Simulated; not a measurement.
`CCC(F)CF` + `SS` → `FCSS` + `CCCF`  (substitution at a C–C bond)

Gas-phase electronic energies from the program, PBE0-D4/def2-TZVP geometries. CCSD(T)/CBS is the MP2 limit (def2-TZVPP, def2-QZVPP) plus CCSD(T) − MP2 in def2-TZVPP, frozen cores. This one scheme is used for every species. Each species was taken in one conformer, which may not be the lowest.

```tsv
species	CCSD(T)/def2-TZVPP energy (Eh)
`CCC(F)CF`	-356.42785
`SS`	-796.66250
`FCSS`	-935.03522
`CCCF`	-218.05040
```

(1) Work out ΔE.

Largest T1 diagnostic among the species: 0.012.

Results:

(1) ΔE = (-935.03522) + (-218.05040) − (-356.42785) − (-796.66250) = 0.00473 Eh = +3.0 kcal/mol. CCSD(T)/CBS gives +2.4 kcal/mol.

From BLYP to BHLYP (50 % exact exchange), in def2-TZVPP and without D4, ΔE moves by +2.7 kcal/mol. Leaving LDA and LC-ωPBE aside and taking each functional with its dispersion term where it has one, the values, not all of them listed here, spread over 2.8 kcal/mol, from revPBE-D4 to ωB97X-V. LDA lies +1.7 kcal/mol from PBE without D4. At CCSD(T), def2-SVP lies +2.9 kcal/mol from the extrapolated value and def2-TZVPP +0.6 kcal/mol.

Wall times of runs on species here (4 to 14 atoms): revPBE-D4/def2-TZVPP single point (4 runs), 0.55 to 1.8 s each; PBE0-D4/def2-TZVP vibrational analysis (4 runs), 11 s to 2.4 min each. They ran on 2 to 4 threads of various Arm Neoverse and Intel Xeon processors. The hosts were shared with other jobs. The program was a development build.
